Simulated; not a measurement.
Input for the program: U-PBE/cc-pVTZ on NO, 2S+1 = 2, a point of a bond scan (R = 3.664 Å).

Input:
```yaml
crystal:
  periodic: [false, false, false]
  atoms:
    - {symbol: N, position_ang: [-0.00000000, -0.00000000, -0.61062682]}
    - {symbol: O, position_ang: [0.00000000, 0.00000000, 3.05313408]}
basis:
  gaussian:
    orbitals: cc-pVTZ
hamiltonian:
  xc: {name: PBE}
magnetization: {spin_polarized: true, initial_magnetization: 1}
```

The head of its log:

```
Functional definition: PBE
[...]
integrals: 0.01 GiB planned
342 factors; their error is unknown
mean field: 0.10 GiB planned
mean field evaluation 1: about -3466.3546 eV, gradient 7.4e1 eV
mean field evaluation 2: about -2896.5816 eV, gradient 1.9e2 eV
```

### Question
Give the final energy of this run.

### Answer
-129.5352 hartree. Its determinant has ⟨S²⟩ = 2.75, a mixture of spin states.
